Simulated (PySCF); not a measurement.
PySCF input for CH₂, SMILES [CH2] (connectivity only; charge and spin as stated), neutral, multiplicity 1, r2SCAN/def2-TZVPD. This is the closed-shell singlet (¹A₁), an excited state; the ground state of CH₂ is the triplet (³B₁), which was not computed here. Geometry optimised at B3LYP-D3(BJ)/def2-TZVPD. The isomer is the one that the SMILES or the coordinates give; other isomers of the formula were not compared.

```python
import numpy as np
from pyscf import gto, scf, dft, lo
from pyscf.data import radii
from pyscf.prop.polarizability import rks as pol

mol = gto.M(
    atom='''
    C     0.00000000    0.00000000    0.17482721
    H     0.00000000   -0.86215509   -0.52448164
    H     0.00000000    0.86215508   -0.52448164
    ''',
    basis='def2-TZVPD',
    charge=0,
    spin=0,
    symmetry=True,
    max_memory=1600,
    verbose=4,
)
mf = dft.RKS(mol, xc='r2scan').density_fit(auxbasis='def2-universal-jkfit')
mf.grids.level = 4
mf.conv_tol = 1e-10
mf.max_cycle = 100
mf.kernel()
mf.analyze()

dm = mf.make_rdm1()
dma, dmb = (dm[0], dm[1]) if dm.ndim == 3 else (dm / 2, dm / 2)
S, Zs, sl = mol.intor('int1e_ovlp'), mol.atom_charges(), mol.aoslice_by_atom()[:, 2:]
def atom_sum(d, blocks=sl):
    return np.array([d[p0:p1].sum() for p0, p1 in blocks])
pop = {'Mulliken': (atom_sum(np.diag(dma @ S)), atom_sum(np.diag(dmb @ S)))}
for name, c in (('lowdin', lo.orth_ao(mol, 'lowdin', pre_orth_ao=None)), ('meta_lowdin', lo.orth_ao(mol, 'meta_lowdin'))):
    c = S @ c
    pop[name] = (atom_sum(np.diag(c.T @ dma @ c)), atom_sum(np.diag(c.T @ dmb @ c)))
orbo = mf.mo_coeff[:, mf.mo_occ > 0]
c = S @ lo.vec_lowdin(lo.iao.iao(mol, orbo), S)
ref = lo.iao.reference_mol(mol).aoslice_by_atom()[:, 2:]
pop['IAO'] = (atom_sum(np.diag(c.T @ dma @ c), ref), atom_sum(np.diag(c.T @ dmb @ c), ref))
for name, (a, b) in pop.items():
    print(name, 'charges', (Zs - a - b).round(4), 'spin', (a - b).round(4))
PS, RS = (dma + dmb) @ S, (dma - dmb) @ S
mayer = np.array([[(PS[a:b, c:d] * PS[c:d, a:b].T + RS[a:b, c:d] * RS[c:d, a:b].T).sum() for c, d in sl] for a, b in sl])
c = S @ lo.orth_ao(mol, 'lowdin', pre_orth_ao=None)
wa, wb = c.T @ dma @ c, c.T @ dmb @ c
wiberg = np.array([[2 * (wa[a:b, e:f]**2 + wb[a:b, e:f]**2).sum() for e, f in sl] for a, b in sl])
for i in range(mol.natm):
    for j in range(i):
        if max(mayer[i, j], wiberg[i, j]) > 0.1:
            print(f'bond order {mol.atom_symbol(j)}{j + 1}-{mol.atom_symbol(i)}{i + 1}: Mayer {mayer[i, j]:.3f}, Wiberg (Lowdin) {wiberg[i, j]:.3f}')
# multipoles about the centre of nuclear charge
Zn = np.array([gto.charge(mol.atom_pure_symbol(i)) for i in range(mol.natm)])
O = Zn @ mol.atom_coords() / Zn.sum()
R = mol.atom_coords() - O
with mol.with_common_orig(O):
    r, rr = mol.intor('int1e_r'), mol.intor('int1e_rr').reshape(3, 3, mol.nao, mol.nao)
dip = (Zs @ R - np.einsum('xij,ij->x', r, dma + dmb)) * 2.541746473
q2 = np.einsum('a,ax,ay->xy', Zs, R, R) - np.einsum('xyij,ij->xy', rr, dma + dmb)
quad = (1.5 * q2 - 0.5 * np.trace(q2) * np.eye(3)) * 1.3450342
print('dipole / D', dip.round(4), 'traceless quadrupole (Buckingham) / D A', quad.round(4))
# charges fitted to the electrostatic potential on shells of 1.4 to 2.0 van der Waals radii
rv = radii.VDW[Zn]
leb = dft.LebedevGrid.MakeAngularGrid(50)[:, :3]
pts = np.vstack([p for s in (1.4, 1.6, 1.8, 2.0) for i in range(mol.natm) for p in [mol.atom_coord(i) + s * rv[i] * leb]
                 for p in [p[(np.linalg.norm(p[:, None] - mol.atom_coords(), axis=2) >= s * rv - 1e-6).all(1)]]])
A = 1 / np.linalg.norm(pts[:, None] - mol.atom_coords(), axis=2)
V = A @ Zs - np.hstack([np.einsum('gij,ij->g', mol.intor('int1e_grids', grids=p), dma + dmb) for p in np.array_split(pts, 40)])
n = mol.natm
esp = np.linalg.solve(np.block([[A.T @ A, np.ones((n, 1))], [np.ones((1, n)), np.zeros((1, 1))]]), np.r_[A.T @ V, mol.charge])[:n]
print('ESP charges', esp.round(4))
p = pol.Polarizability(mf)
p.max_cycle_cphf = 60
try:
    alpha = p.polarizability()
except RuntimeError as err:
    print('polarisability failed:', err)
```

Output:

```
PySCF version 2.14.0

[INPUT] verbose = 4
[INPUT] num. atoms = 3
[INPUT] num. electrons = 8
[INPUT] charge = 0
[INPUT] spin (= nelec alpha-beta = 2S) = 0
[INPUT] symmetry True subgroup None
[INPUT] Mole.unit = angstrom
[INPUT] Symbol           X                Y                Z      unit          X                Y                Z       unit  Magmom
[INPUT]  1 C      0.000000000000   0.000000000000   0.174827210000 AA    0.000000000000   0.000000000000   0.330375546022 Bohr   0.0
[INPUT]  2 H      0.000000000000  -0.862155090000  -0.524481640000 AA    0.000000000000  -1.629236997000  -0.991126656963 Bohr   0.0
[INPUT]  3 H      0.000000000000   0.862155080000  -0.524481640000 AA    0.000000000000   1.629236978102  -0.991126656963 Bohr   0.0

nuclear repulsion = 6.02715985632131
point group symmetry = C2v
symmetry origin: [ 0.00000000e+00 -2.36215769e-09 -4.72431530e-09]
symmetry axis x: [-1. -0. -0.]
symmetry axis y: [0.00000000e+00 1.00000000e+00 6.96454795e-09]
symmetry axis z: [ 0.00000000e+00 -6.96454795e-09  1.00000000e+00]
num. orbitals of irrep A1 = 24
num. orbitals of irrep A2 = 6
num. orbitals of irrep B1 = 10
num. orbitals of irrep B2 = 15
number of shells = 23
number of NR pGTOs = 74
number of NR cGTOs = 55
basis = def2-TZVPD
ecp = {}


[settings echo left out]
init E= -38.9823690586368
HOMO (A1) = -0.262511768447432  LUMO (B1) = -0.190334489688743  gap/eV = 1.96404
cycle= 1 E= -39.1073173293389  delta_E= -0.125  |g|= 0.104  |ddm|= 0.996
HOMO (A1) = -0.206816034557711  LUMO (B1) = -0.150642950613754  gap/eV = 1.52855
cycle= 2 E= -39.1090772121914  delta_E= -0.00176  |g|= 0.0737  |ddm|= 0.467
HOMO (A1) = -0.231077559488924  LUMO (B1) = -0.169243912862205  gap/eV = 1.68258
cycle= 3 E= -39.1106166823794  delta_E= -0.00154  |g|= 0.0223  |ddm|= 0.116
HOMO (A1) = -0.227993466318214  LUMO (B1) = -0.165127251082117  gap/eV = 1.71068
cycle= 4 E= -39.1107550070693  delta_E= -0.000138  |g|= 0.00251  |ddm|= 0.0277
HOMO (A1) = -0.22867872496473  LUMO (B1) = -0.165926142915183  gap/eV = 1.70758
cycle= 5 E= -39.1107567474792  delta_E= -1.74e-06  |g|= 0.000205  |ddm|= 0.00216
HOMO (A1) = -0.228656435471205  LUMO (B1) = -0.165876357259559  gap/eV = 1.70833
cycle= 6 E= -39.1107567655475  delta_E= -1.81e-08  |g|= 1.81e-05  |ddm|= 0.00091
HOMO (A1) = -0.22866256755551  LUMO (B1) = -0.165883027837899  gap/eV = 1.70832
cycle= 7 E= -39.1107567657461  delta_E= -1.99e-10  |g|= 2.62e-06  |ddm|= 0.000216
HOMO (A1) = -0.228662814597349  LUMO (B1) = -0.165883165991795  gap/eV = 1.70832
cycle= 8 E= -39.1107567657503  delta_E= -4.27e-12  |g|= 2.84e-07  |ddm|= 4.21e-05
HOMO (A1) = -0.22866269844312  LUMO (B1) = -0.165883055687003  gap/eV = 1.70832
Extra cycle  E= -39.1107567657503  delta_E= 4.97e-14  |g|= 2.73e-07  |ddm|= 4.47e-06
converged SCF energy = -39.1107567657503
**** SCF Summaries ****
Total Energy =                         -39.110756765750281
Nuclear Repulsion Energy =               6.027159856321312
One-electron Energy =                  -63.612120963137201
Two-electron Energy =                   18.474204341065608
Two-electron Coulomb Energy =           24.477621189102880
DFT Exchange-Correlation Energy =       -6.003416848037272
HOMO-LUMO gap [eV] =                     1.708321093234399
Wave-function symmetry = A1
occupancy for each irrep:     A1   A2   B1   B2
                               3    0    0    1
**** MO energy ****
MO #1 (A1 #1), energy= -10.1095572259172 occ= 2
MO #2 (A1 #2), energy= -0.639286205631738 occ= 2
MO #3 (B2 #1), energy= -0.381373102634726 occ= 2
MO #4 (A1 #3), energy= -0.22866269844312 occ= 2
MO #5 (B1 #1), energy= -0.165883055687003 occ= 0
MO #6 (A1 #4), energy= 0.0352431159924897 occ= 0
MO #7 (B2 #2), energy= 0.107511132066678 occ= 0
MO #8 (A1 #5), energy= 0.14988105268538 occ= 0
MO #9 (A1 #6), energy= 0.168553399955983 occ= 0
MO #10 (B2 #3), energy= 0.181809726878044 occ= 0
MO #11 (B1 #2), energy= 0.18780340870592 occ= 0
MO #12 (A2 #1), energy= 0.208531747141988 occ= 0
MO #13 (A1 #7), energy= 0.237326089767265 occ= 0
MO #14 (B1 #3), energy= 0.246494846069331 occ= 0
MO #15 (A1 #8), energy= 0.266132354397804 occ= 0
MO #16 (B2 #4), energy= 0.302453737015817 occ= 0
MO #17 (B2 #5), energy= 0.366159360025241 occ= 0
MO #18 (A1 #9), energy= 0.369025642316423 occ= 0
MO #19 (A2 #2), energy= 0.379454102221976 occ= 0
MO #20 (B1 #4), energy= 0.445455514680979 occ= 0
MO #21 (A1 #10), energy= 0.481966845214866 occ= 0
MO #22 (B2 #6), energy= 0.488894564703545 occ= 0
MO #23 (A1 #11), energy= 0.501082032504537 occ= 0
MO #24 (A1 #12), energy= 0.712616504732029 occ= 0
MO #25 (B2 #7), energy= 0.731478328999068 occ= 0
MO #26 (A2 #3), energy= 0.803125911446112 occ= 0
MO #27 (A1 #13), energy= 0.825033831599722 occ= 0
MO #28 (B1 #5), energy= 0.832976557592944 occ= 0
MO #29 (A1 #14), energy= 0.986207814645681 occ= 0
MO #30 (B2 #8), energy= 1.01796597582701 occ= 0
MO #31 (B1 #6), energy= 1.46650348445797 occ= 0
MO #32 (A1 #15), energy= 1.57700464409819 occ= 0
MO #33 (B2 #9), energy= 1.61866802878699 occ= 0
MO #34 (A1 #16), energy= 1.70933217187329 occ= 0
MO #35 (A2 #4), energy= 1.83866703218813 occ= 0
MO #36 (B2 #10), energy= 1.86450847475671 occ= 0
MO #37 (B1 #7), energy= 1.94973290695392 occ= 0
MO #38 (A1 #17), energy= 2.14409102189882 occ= 0
MO #39 (A1 #18), energy= 2.31526022511629 occ= 0
MO #40 (B2 #11), energy= 2.35669229946005 occ= 0
MO #41 (B2 #12), energy= 2.6129136458524 occ= 0
MO #42 (B1 #8), energy= 2.70641311352169 occ= 0
MO #43 (A1 #19), energy= 2.73767812820074 occ= 0
MO #44 (A1 #20), energy= 2.99056286423611 occ= 0
MO #45 (A2 #5), energy= 3.0951172575653 occ= 0
MO #46 (B1 #9), energy= 3.09622788068165 occ= 0
MO #47 (A1 #21), energy= 3.11253463211401 occ= 0
MO #48 (B2 #13), energy= 3.11707795013951 occ= 0
MO #49 (B1 #10), energy= 3.14971414769353 occ= 0
MO #50 (A2 #6), energy= 3.28777923312794 occ= 0
MO #51 (A1 #22), energy= 3.51015004865894 occ= 0
MO #52 (B2 #14), energy= 3.599624281801 occ= 0
MO #53 (B2 #15), energy= 4.34700045385875 occ= 0
MO #54 (A1 #23), energy= 4.35910238266276 occ= 0
MO #55 (A1 #24), energy= 21.8133152755395 occ= 0
 ** Mulliken pop on meta-lowdin orthogonal AOs  **
 ** Mulliken pop  **
pop of  0 C 1s            1.99991
pop of  0 C 2s            1.54483
pop of  0 C 3s            0.01005
pop of  0 C 4s            0.00074
pop of  0 C 5s            0.00001
pop of  0 C 6s            0.00002
pop of  0 C 2px           0.00000
pop of  0 C 2py           1.10869
pop of  0 C 2pz           1.53850
pop of  0 C 3px           0.00000
pop of  0 C 3py           0.00475
pop of  0 C 3pz           0.00797
pop of  0 C 4px           0.00000
pop of  0 C 4py           0.00000
pop of  0 C 4pz           0.00183
pop of  0 C 3dxy          0.00000
pop of  0 C 3dyz          0.00436
pop of  0 C 3dz^2         0.00632
pop of  0 C 3dxz          0.00000
pop of  0 C 3dx2-y2       0.00178
pop of  0 C 4dxy          0.00000
pop of  0 C 4dyz          0.00011
pop of  0 C 4dz^2         0.00056
pop of  0 C 4dxz          0.00000
pop of  0 C 4dx2-y2       0.00009
pop of  0 C 5dxy          0.00000
pop of  0 C 5dyz          0.00003
pop of  0 C 5dz^2         0.00001
pop of  0 C 5dxz          0.00000
pop of  0 C 5dx2-y2       0.00022
pop of  0 C 4f-3          0.00003
pop of  0 C 4f-2          0.00000
pop of  0 C 4f-1          0.00000
pop of  0 C 4f+0          0.00008
pop of  0 C 4f+1          0.00000
pop of  0 C 4f+2          0.00088
pop of  0 C 4f+3          0.00000
pop of  1 H 1s            0.86746
pop of  1 H 2s            0.00653
pop of  1 H 3s            0.00230
pop of  1 H 2px           0.00000
pop of  1 H 2py           0.00129
pop of  1 H 2pz           0.00372
pop of  1 H 3px           0.00000
pop of  1 H 3py           0.00034
pop of  1 H 3pz           0.00247
pop of  2 H 1s            0.86746
pop of  2 H 2s            0.00653
pop of  2 H 3s            0.00230
pop of  2 H 2px           0.00000
pop of  2 H 2py           0.00129
pop of  2 H 2pz           0.00372
pop of  2 H 3px           0.00000
pop of  2 H 3py           0.00034
pop of  2 H 3pz           0.00247
 [note: PySCF takes these on meta-Lowdin orbitals]
 ** Mulliken atomic charges  **
charge of    0C =     -0.23177
charge of    1H =      0.11589
charge of    2H =      0.11589
Dipole moment(X, Y, Z, Debye):  0.00000, -0.00000, -1.78346
Mulliken charges [-0.1391  0.0696  0.0696] spin [0. 0. 0.]
lowdin charges [ 0.1699 -0.0849 -0.0849] spin [0. 0. 0.]
meta_lowdin charges [-0.2318  0.1159  0.1159] spin [0. 0. 0.]
IAO charges [-0.2976  0.1488  0.1488] spin [0. 0. 0.]
bond order C1-H2: Mayer 1.127, Wiberg (Lowdin) 1.279
bond order C1-H3: Mayer 1.127, Wiberg (Lowdin) 1.279
bond order H2-H3: Mayer 0.006, Wiberg (Lowdin) 0.202
dipole / D [ 0.     -0.     -1.7835] traceless quadrupole (Buckingham) / D A [[ 1.9355  0.      0.    ]
 [ 0.      0.8646  0.    ]
 [ 0.      0.     -2.8001]]
ESP charges [-0.4472  0.2236  0.2236]
Isotropic polarizability 16.6965414419
Polarizability anisotropy 4.40017030045
```

The run converged.

Cost: very roughly 16 core-seconds.
